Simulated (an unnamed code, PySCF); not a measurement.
**Rock-salt MgSe: smallest direct gap on the k points sampled by level of theory**

No measured gap is used here.

```csv
level (code),value (eV),cell (Å³/atom)
LDA+SOC (unnamed code),2.20,20.35
PBE (unnamed code),2.57,20.35
PBEsol-D3(BJ) (unnamed code),2.78,19.42
r²SCAN-D4 (unnamed code),3.52,20.24
PBE0-D3(BJ) (unnamed code),4.56,19.48
Hartree–Fock (unnamed code),10.13,20.35
G0W0@Hartree–Fock (PySCF),5.80 ± 0.1,20.35
```

At these levels the smallest gap is indirect and lower: LDA+SOC 1.51, PBE 1.82, PBEsol-D3(BJ) 1.84, r²SCAN-D4 2.50, PBE0-D3(BJ) 3.44, Hartree–Fock 8.64, G0W0@Hartree–Fock 4.82 eV. Computed values are for a static lattice. Levels without +SOC have no spin–orbit coupling; where heavier elements are present it shifts gaps, mostly down, and can invert bands.  A ± on a computed value is a rough bar: the spread of its extrapolation, a floor set from checks against published values, or a statistical error. Values are at the measured cell; PBEsol-D3(BJ) at the level's own equilibrium cell; r²SCAN-D4 at the level's own relaxed cell; PBE0-D3(BJ) at the level's own relaxed cell. Cutoffs and k meshes differ between the levels. The unnamed code's density-functional and Hartree–Fock values are scalar-relativistic unless marked +SOC, with PAW data made under PBE.

The unnamed code is a quantum-chemistry and plane-wave program.
